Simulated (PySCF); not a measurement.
Isomers of C4H10S.

All values: PBE0/pcSseg-1 (PySCF) at GFN2-xTB geometries, gas phase, one conformer each.

Question: Rank by LUMO energy, highest first.
A. `[CH3:1][CH2:2][CH2:3][CH2:4][SH:5]` with C1–C2–C3–C4 -179°, C2–C3–C4–S5 -179°, C3–C4–S5–H -61°
B. `[CH3:1][S:2][CH:3]([CH3:4])[CH3:5]` with C1–S2–C3–C4 63°
C. `CC(C)(C)S`

Answer: B (1.18 eV), A (0.70 eV), C (0.56 eV).

All values together:

```json
{"SMILES": "CC(C)(C)S", "μ (D)": "1.81", "HOMO (eV)": "-6.69", "LUMO (eV)": "0.56", "lowest IAO charge (e)": "-0.420 (C)", "highest IAO charge (e)": "+0.148 (H)", "lowest Hirshfeld charge (e)": "-0.126 (C)", "highest Hirshfeld charge (e)": "+0.047 (H)"}
{"SMILES": "CCCCS", "μ (D)": "1.93", "HOMO (eV)": "-6.70", "LUMO (eV)": "0.70", "lowest IAO charge (e)": "-0.416 (C)", "highest IAO charge (e)": "+0.155 (H)", "lowest Hirshfeld charge (e)": "-0.116 (C)", "highest Hirshfeld charge (e)": "+0.047 (H)"}
{"SMILES": "CCCSC", "μ (D)": "1.78", "HOMO (eV)": "-6.22", "LUMO (eV)": "1.22", "lowest IAO charge (e)": "-0.506 (C)", "highest IAO charge (e)": "+0.168 (H)", "lowest Hirshfeld charge (e)": "-0.123 (C)", "highest Hirshfeld charge (e)": "+0.052 (H)"}
{"SMILES": "CCSCC", "μ (D)": "1.77", "HOMO (eV)": "-6.24", "LUMO (eV)": "1.29", "lowest IAO charge (e)": "-0.418 (C)", "highest IAO charge (e)": "+0.158 (H)", "lowest Hirshfeld charge (e)": "-0.125 (C)", "highest Hirshfeld charge (e)": "+0.046 (H)"}
{"SMILES": "CSC(C)C", "μ (D)": "1.77", "HOMO (eV)": "-6.20", "LUMO (eV)": "1.18", "lowest IAO charge (e)": "-0.507 (C)", "highest IAO charge (e)": "+0.170 (H)", "lowest Hirshfeld charge (e)": "-0.124 (C)", "highest Hirshfeld charge (e)": "+0.052 (H)"}
```

Conformers: `[CH3:1][CH2:2][CH2:3][CH2:4][SH:5]` with C1–C2–C3–C4 -179°, C2–C3–C4–S5 -179°, C3–C4–S5–H -61°; `[CH3:1][CH2:2][CH2:3][S:4][CH3:5]` with C1–C2–C3–S4 -177°, C2–C3–S4–C5 -72°; `[CH3:1][CH2:2][S:3][CH2:4][CH3:5]` with C1–C2–S3–C4 -79°, C2–S3–C4–C5 -81°; `[CH3:1][S:2][CH:3]([CH3:4])[CH3:5]` with C1–S2–C3–C4 63°.

Cost: 5 timed runs behind this (PBE0/pcSseg-1 NMR shielding; inputs of 15 atoms) needed 12 to 29 s of wall time each (median 13 s), on one thread (processor not recorded).
